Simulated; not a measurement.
We consider zinc-blende AgI (metastable phase), described by r²SCAN (PAW).

A relaxed, unreconstructed slab of the (110) face has 16 atoms, two equal faces of 30.584 Å² each and an energy of -121060.2429 eV. A bulk cell of 4 atoms with the same orientation and in-plane k mesh has -30265.1675 eV. Energies are extrapolated to zero smearing.

Settings: plane-wave cutoff 500 eV, 4×6×1 k mesh (along the axes of the cell as run), gaussian smearing 0.02 eV, scalar-relativistic PAW data made under PBE.

Worked out: γ = (E_slab − N E_bulk per atom)/2A = [-121060.2429 − 16 × (-30265.1675/4)]/(2 × 30.584) = 0.0070 eV/Å². With 16.022 J/m² per eV/Å² this is 0.11 J/m², or 0.21 eV per surface cell and face.

The program is a first-principles code.
